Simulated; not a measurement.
Stretching the P1–H2 bond in PH (multiplicity 3 held). Energies count from the point at 1.429 Å.


R- and RO- levels are restricted; in cc, def2 and unpolarised 6-31G sets they are followed outwards from rest. Unrestricted levels (U-) break spin symmetry where that is lower. Active spaces are followed from rest. Full CI gives the lowest state of the spin. Curves can end on different states.

Correlated levels freeze the cores.

Codes used: unnamed code (Gaussian orbitals). Values without a source in brackets are computed.

```tsv
level	energy at R = 5.714 Å (kcal/mol)
U-HF/cc-pV(D+d)Z	50.07
RO-MP2/cc-pV(D+d)Z	75.45
U-SCS-MP2/cc-pV(D+d)Z	63.72
U-CCSD/cc-pV(D+d)Z	64.53
CASSCF(6,5)/cc-pV(D+d)Z	?
SC-NEVPT2 on CASSCF(6,5)/cc-pV(D+d)Z	62.86
FIC-MRCISD on CASSCF(6,5)/cc-pV(D+d)Z	64.35
FIC-MRCISD+Q on CASSCF(6,5)/cc-pV(D+d)Z	64.50
FCI/cc-pV(D+d)Z	65.33
```

Q: What belongs in the gaps?

A: 
- CASSCF(6,5)/cc-pV(D+d)Z, energy at R = 5.714 Å (kcal/mol): 58.75

Doubts at one or more of the structures used: a spin-contaminated determinant (U-HF/cc-pV(D+d)Z, U-SCS-MP2/cc-pV(D+d)Z, U-CCSD/cc-pV(D+d)Z); a restricted determinant that unrestricted orbitals would lower (RO-MP2/cc-pV(D+d)Z).

The program is a code for electronic structure.
